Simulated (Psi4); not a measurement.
**C3N (cyanoethynyl radical) at UHF/def2-SVPD**

Aim: the vertical doublet–quartet gap of C3N (cyanoethynyl radical) at UHF/def2-SVPD, from 2 runs. 

The results are computed with Psi4 1.11.

4 further runs of the same task are left out: 4 that didn't finish.

## (1) The molecule

C3N: 4 atoms, total charge 0, spin state doublet. SMILES: `[C]#CC#N`. The shape is that of a GFN2-xTB optimisation.

Bond lengths: C1–C2 1.205 Å, C2–C3 1.367 Å, C3–N4 1.145 Å. Angles: C1–C2–C3 179.9°, C2–C3–N4 180.0°.

## (2) A single-point energy at UHF/def2-SVPD

run.py reads:

```python
import psi4

psi4.set_memory(1600000000)
psi4.set_num_threads(1)
psi4.core.set_output_file('output.dat', False)

m = psi4.geometry("""
0 2
C      1.68246096    -1.47555485     2.74267291
C      0.59993135    -0.52526827     0.97978520
C     -0.62714341     0.54934338    -1.02247411
N     -1.65524891     1.45147974    -2.69998400
units au
symmetry c1
""")

options = {'basis': 'def2-SVPD', 'reference': 'uhf', 'puream': True, 'e_convergence': 1e-09, 'd_convergence': 1e-08, 'scf_type': 'pk', 'maxiter': 200}
psi4.set_options(options)

e, wfn = psi4.energy('hf', molecule=m, return_wfn=True)
print(f'hf energy: {e:.10f} Eh')
```

On the command line:

```console
$ python run.py
```

output.dat:

```text
[...]
  Running in c1 symmetry.
[...]
  Nuclear repulsion =   71.393833710623980
[...]
  Multiplicity = 2
[...]
  Nalpha       = 13
  Nbeta        = 12
[...]
    Number of basis functions: 80
[...]
   @UHF iter   1:  -167.64406758391561   -1.10973e+00   4.80242e-03 ADIIS/DIIS
[...]
   @UHF iter  20:  -167.75707825728551   -2.64322e-12   9.87899e-09 DIIS
[...]
   @S^2 Observed:                1.549707187E+00
[...]
    Orbital Energies [Eh]
    ---------------------
    Alpha Occupied:
       1A    -15.593544     2A    -11.356007     3A    -11.322464
       4A    -11.296232     5A     -1.230639     6A     -1.107697
       7A     -0.910354     8A     -0.666572     9A     -0.568147
      10A     -0.559522    11A     -0.559522    12A     -0.469905
      13A     -0.469905
    Alpha Virtual:
      14A      0.091086    15A      0.091088    16A      0.092523
      17A      0.145500    18A      0.190146    19A      0.268681
      20A      0.268681    21A      0.292979    22A      0.292979
      23A      0.312032    24A      0.362092    25A      0.374258
[...]
  @UHF Final Energy:  -167.75707825728551
   => Energetics <=
    Nuclear Repulsion Energy =             71.3938337106239800
    One-Electron Energy =                -366.7286584587278071
    Two-Electron Energy =                 127.5777464908182992
    Total Energy =                       -167.7570782572855137
  UHF NO Occupations:
  HONO-2 :   11  A 1.8201056
  HONO-1 :   12  A 1.8201051
[...]
 Multipole Moments:
 ------------------------------------------------------------------------------------
     Multipole            Electronic (a.u.)      Nuclear  (a.u.)        Total (a.u.)
 ------------------------------------------------------------------------------------
 L = 1.  Multiply by 2.5417464519 to convert [e a0] to [Debye]
 Dipole X            :          0.5716890            0.0024422            0.5741312
 Dipole Y            :         -0.5014707           -0.0021416           -0.5036123
 Dipole Z            :          0.9324236            0.0039836            0.9364073
 Magnitude           :                                                    1.2083503
[...]
```

Standard output:

```text
hf energy: -167.7570782573 Eh
```

It took 2.5 s on 1 thread of Intel Xeon Platinum 8375C at 2.90GHz (Ice Lake), shared host; peak memory 0.26 GiB.

## (3) The quartet: energy and forces at UHF/def2-SVPD

input.json reads:

```json
{
  "schema_name": "qcschema_input",
  "schema_version": 1,
  "molecule": {
    "schema_name": "qcschema_molecule",
    "schema_version": 2,
    "symbols": ["C", "C", "C", "N"],
    "geometry": [1.68246096, -1.47555485, 2.74267291, 0.59993135, -0.52526827, 0.9797852, -0.62714341, 0.54934338, -1.02247411, -1.65524891, 1.45147974, -2.699984],
    "molecular_charge": 0,
    "molecular_multiplicity": 4,
    "fix_symmetry": "c1"
  },
  "driver": "gradient",
  "model": {
    "method": "hf",
    "basis": "def2-SVPD"
  },
  "keywords": {
    "reference": "uhf",
    "puream": true,
    "e_convergence": 1e-09,
    "d_convergence": 1e-08,
    "scf_type": "pk",
    "maxiter": 200,
    "scf_properties": ["LOWDIN_CHARGES", "DIPOLE", "WIBERG_LOWDIN_INDICES"]
  }
}
```

On the command line:

```console
$ psi4 --qcschema input.json -n 1 --memory 1600MB
```

stdout:

```text
[...]
  Running in c1 symmetry.
[...]
  Nuclear repulsion =   71.393833710623980
[...]
  Multiplicity = 4
[...]
  Nalpha       = 14
  Nbeta        = 11
[...]
    Number of basis functions: 80
[...]
   @UHF iter   1:  -167.48218484722571   -9.47847e-01   4.71009e-03 DIIS/ADIIS
[...]
   @UHF iter  27:  -167.61768765241121   -1.08287e-11   7.58328e-09 DIIS
[...]
   @S^2 Observed:                3.953850491E+00
[...]
    Orbital Energies [Eh]
    ---------------------
    Alpha Occupied:
       1A    -15.603877     2A    -11.365532     3A    -11.336566
       4A    -11.300506     5A     -1.258960     6A     -1.173144
       7A     -0.928606     8A     -0.688183     9A     -0.660903
      10A     -0.597303    11A     -0.565758    12A     -0.558430
      13A     -0.479571    14A     -0.301723
    Alpha Virtual:
      15A      0.062738    16A      0.089508    17A      0.143497
      18A      0.187768    19A      0.249584    20A      0.274168
      21A      0.283341    22A      0.283647    23A      0.305255
      24A      0.310693    25A      0.358206    26A      0.359423
[...]
  @UHF Final Energy:  -167.61768765241121
   => Energetics <=
    Nuclear Repulsion Energy =             71.3938337106239800
    One-Electron Energy =                -366.4981179872785333
    Two-Electron Energy =                 127.4865966242433331
    Total Energy =                       -167.6176876524112060
  UHF NO Occupations:
  HONO-2 :   12  A 1.0000000
  HONO-1 :   13  A 1.0000000
[...]
 Multipole Moments:
 ------------------------------------------------------------------------------------
     Multipole            Electronic (a.u.)      Nuclear  (a.u.)        Total (a.u.)
 ------------------------------------------------------------------------------------
 L = 1.  Multiply by 2.5417464519 to convert [e a0] to [Debye]
 Dipole X            :          0.6791865            0.0024422            0.6816287
 Dipole Y            :         -0.5958979           -0.0021416           -0.5980394
 Dipole Z            :          1.1076023            0.0039836            1.1115859
 Magnitude           :                                                    1.4345355
[...]
  -Total Gradient:
     Atom            X                  Y                   Z
    ------   -----------------  -----------------  -----------------
       1       -0.108545674312     0.095341507897    -0.176753977971
       2        0.130147812373    -0.114309941495     0.211970935752
       3       -0.048960764545     0.042976209363    -0.079830589697
       4        0.027358626484    -0.024007775765     0.044613631916
[...]
```

The result, in JSON:

```text
{
 "driver": "gradient",
 "model": {
  "method": "hf",
  "basis": "def2-SVPD"
 },
 "success": true,
 "return_result": [-0.10854567431178491, 0.09534150789664986, -0.17675397797061432, 0.1301478123732025, -0.11430994149494556, 0.21197093575192816, -0.04896076454484849, 0.04297620936291999, -0.07983058969720352, 0.027358626483992954, -0.02400777576481139, 0.04461363191572654],
 "properties": {
  "calcinfo_nbasis": 80,
  "calcinfo_nmo": 80,
  "calcinfo_nalpha": 14,
  "calcinfo_nbeta": 11,
  "calcinfo_natom": 4,
  "nuclear_repulsion_energy": 71.39383371062398,
  "return_energy": -167.6176876524112,
  "return_gradient": [-0.10854567431178491, 0.09534150789664986, -0.17675397797061432, 0.1301478123732025, -0.11430994149494556, 0.21197093575192816, -0.04896076454484849, 0.04297620936291999, -0.07983058969720352, 0.027358626483992954, -0.02400777576481139, 0.04461363191572654],
  "scf_one_electron_energy": -366.49811798727853,
  "scf_two_electron_energy": 127.48659662424333,
  "scf_dipole_moment": [0.6816286975074501, -0.5980394213632265, 1.1115858946277672],
  "scf_total_energy": -167.6176876524112,
  "scf_total_gradient": [-0.10854567431178491, 0.09534150789664986, -0.17675397797061432, 0.1301478123732025, -0.11430994149494556, 0.21197093575192816, -0.04896076454484849, 0.04297620936291999, -0.07983058969720352, 0.027358626483992954, -0.02400777576481139, 0.04461363191572654],
  "scf_iterations": 27
 }
}
```

Wall time 4.2 s (1 thread of Intel Xeon Platinum 8375C at 2.90GHz (Ice Lake), shared host); peak memory 0.27 GiB.

## (4) Outcome

At UHF/def2-SVPD:

| quantity | value |
| --- | --- |
| doublet: total energy | -167.75708 Eh |
| doublet: dipole moment | 3.07 D |
| doublet: HOMO energy (highest over α and β) | -12.53 eV |
| doublet: LUMO energy (lowest over α and β) | -0.27 eV |
| doublet: ⟨S²⟩ | 1.550 |
| quartet: total energy | -167.61769 Eh |
| quartet: dipole moment | 3.65 D |
| quartet: HOMO energy (highest over α and β) | -8.21 eV |
| quartet: LUMO energy (lowest over α and β) | -0.95 eV |
| quartet: ⟨S²⟩ | 3.954 |
| quartet: largest force on an atom | 14.077 eV/Å |
| vertical energy of the quartet above the doublet | 3.793 eV |

In words: At this shape the quartet lies 3.79 eV (87 kcal/mol) above the doublet. ⟨S²⟩ (doublet) is 1.55 where a pure doublet has 0.75: the reference is spin-contaminated. ⟨S²⟩ (quartet) is 3.95 where a pure quartet has 3.75: the reference is spin-contaminated.
